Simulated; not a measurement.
Pulling on the O1–H2 bond and 1 like it together in H2O (SMILES O) (multiplicity 1 held, fragments rigid). Energies count from the point at 0.963 Å.
Geometry at that point (charge 0, multiplicity 1):
```xyz
3

O     -0.0006     0.1169     0.0000
H     -0.7628    -0.4711     0.0000
H      0.7672    -0.4639     0.0000
```

R- and RO- levels are restricted; in cc, def2 and unpolarised 6-31G sets they are followed outwards from rest. U- levels take the lowest unrestricted solution at each point, which mixes spins at long bonds. Full CI gives the lowest state of the spin. Curves can end on different states.

Correlated levels freeze the cores.

Run with an electronic-structure code.

Energies in kJ/mol.

| R (Å) | R-HF/6-31G | U-HF/6-31G | R-MP2/6-31G | R-CCSD(T)/6-31G | U-CCSD(T)/6-31G | FCI/6-31G |
|---|---|---|---|---|---|---|
| 0.770 | 287 | 287 | 334 | 335 | 335 | 336 |
| 0.866 | 50 | 50 | 73 | 74 | 74 | 75 |
| 0.963 | 0 | 0 | 0 | 0 | 0 | 0 |
| 1.059 | 47 | 47 | 23 | 21 | 21 | 21 |
| 1.155 | 141 | 141 | 94 | 88 | 88 | 87 |
| 1.300 | 318 | 318 | 232 | 218 | 218 | 216 |
| 1.444 | 504 | 441 | 375 | 347 | 354 | 345 |
| 1.685 | 795 | 513 | 583 | 520 | 541 | 521 |
| 1.925 | 1049 | 534 | 738 | 621 | 658 | 637 |
| 2.214 | 1303 | 541 | 845 | 638 | 721 | 707 |
| 2.599 | 1561 | 543 | 866 | 569 | 743 | 738 |
| 3.081 | 1786 | 544 | 724 | 494 | 747 | 747 |

Doubts at one or more of the structures used: a restricted determinant that unrestricted orbitals would lower (R-HF/6-31G, R-MP2/6-31G, R-CCSD(T)/6-31G); a spin-contaminated determinant (U-HF/6-31G, U-CCSD(T)/6-31G); other coupled-cluster roots lie near (R-CCSD(T)/6-31G); T1 above 0.05 (R-CCSD(T)/6-31G, U-CCSD(T)/6-31G); the program's own flag: large difference (U-CCSD(T)/6-31G).
